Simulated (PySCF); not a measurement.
Gas-phase reaction: 4 C3H7 (n-propyl) → C4H8 (1-butene) + 2 C4H10 (isobutane)

Energies from PySCF (xtb for GFN2), thermal terms from the rigid-rotor harmonic-oscillator model, ideal gas at 1 bar. The comparison is the NASA 1993 polynomial table, which mixes measured and estimated data. † marks an energy on the PBE0/def2-TZVP geometry and frequencies; other levels use their own. MP2 and CCSD(T) freeze the core. Open shells (unrestricted): C3H7 (n-propyl) (multiplicity 2); the rest are closed-shell singlets. GFN2 has no spin-polarisation term. B3LYP is the form with VWN-RPA correlation. MP2 isn't extrapolated to the basis-set limit. CCSD(T) isn't extrapolated to the basis-set limit. The table's entry may be an old estimate for C3H7 (n-propyl) (not checked at source). Warning, point group unlike the PBE0 one: C3H7 (n-propyl) (GFN2-xTB).

```csv
level,"ΔH°(298 K), kJ"
table,-672.5
B3LYP/def2-TZVP†,-605.0
CCSD(T)/def2-SVP†,?
GFN2-xTB,-852.9
HF/def2-TZVP†,?
M06-2X/def2-TZVP†,-663.7
MP2/def2-TZVPP†,?
PBE/def2-SVP,?
ωB97M-V/def2-TZVP†,-667.0
ωB97X-V/def2-TZVP†,-658.1
```

Task: Complete the blanks.

Result: 
- CCSD(T)/def2-SVP†, ΔH°(298 K), kJ: -662.3
- HF/def2-TZVP†, ΔH°(298 K), kJ: -415.7
- MP2/def2-TZVPP†, ΔH°(298 K), kJ: -700.3
- PBE/def2-SVP, ΔH°(298 K), kJ: -644.5
